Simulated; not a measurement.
Input file for the program: R-CCSD(T)/aug-cc-pV(D+d)Z on SiH4 (SMILES [SiH4]). Files ending in .json are basis or fitting sets from the Basis Set Exchange.

Input:
```yaml
crystal:
  periodic: [false, false, false]
  atoms:
    - {symbol: Si, position_ang: [-0.08844837, 0.05609210, 0.07425440]}
    - {symbol: H, position_ang: [0.20433039, -1.17421800, 0.84566938]}
    - {symbol: H, position_ang: [-1.31282739, 0.69460376, 0.60054249]}
    - {symbol: H, position_ang: [-0.29472636, -0.31395754, -1.34560938]}
    - {symbol: H, position_ang: [1.05693863, 0.98628997, 0.17453923]}
basis:
  gaussian:
    orbitals: aug-cc-pV_D+d_Z.json
magnetization: {spin_polarized: false}
correlation: {method: ccsd_t, electrons: outside_noble_gas}
scf: {lower_state_search: off}
```

Output:

```
Functional definition: HF
[...]
these checks for a lower state are left out or cut short: stability, starts, cluster_reference, orbital_swaps, neighbouring_geometries, increment
integrals: 0.04 GiB planned
680 factors; integrals over basis functions are off by at most 8.1e-4 eV
mean field: 0.10 GiB planned
mean field evaluation 1: about -7924.6866 eV, gradient 9.7e0 eV
mean field evaluation 2: about -7924.6858 eV, gradient 9.7e0 eV
mean field evaluation 4: about -7925.3230 eV, gradient 3.2e-1 eV
mean field evaluation 8: about -7925.3242 eV, gradient 1.4e-5 eV
mean field -7925.32424999 eV, -291.2502942095 hartree, gradient 5.4e-7 eV, S^2 0.000000; 0 other end points of the search recorded, 0 dependent functions left out
5 core orbitals not correlated
reference -7925.32424999 eV, -291.2502942095 hartree; 4, 4 occupied and 59, 59 virtual orbitals, 680 factors
second order -3.30605186 eV of doubles, -0.00000000 eV of singles
coupled cluster: 0.14 GiB planned
cycle   1  -3.94726502 eV  change   -6.4e-1 eV  update   5.6e-2
cycle   2  -4.17208529 eV  change   -2.2e-1 eV  update   1.9e-2
cycle   3  -4.17601842 eV  change   -3.9e-3 eV  update   4.2e-3
cycle   4  -4.17489253 eV  change    1.1e-3 eV  update   1.4e-3
cycle   5  -4.17469760 eV  change    1.9e-4 eV  update   4.0e-4
cycle   6  -4.17465275 eV  change    4.5e-5 eV  update   8.0e-5
cycle   7  -4.17465967 eV  change   -6.9e-6 eV  update   2.0e-5
cycle   8  -4.17466426 eV  change   -4.6e-6 eV  update   4.8e-6
perturbative correction -0.07871423 eV, -0.0028926946 hartree
Total energy: -7929.57762848 eV, -291.4066029859 hartree
Checks for a lower state left out: stability, starts, cluster_reference, orbital_swaps, neighbouring_geometries, increment
```

The calculation finished and met its thresholds.

Cost: about 0.8 core-seconds (a rough figure).
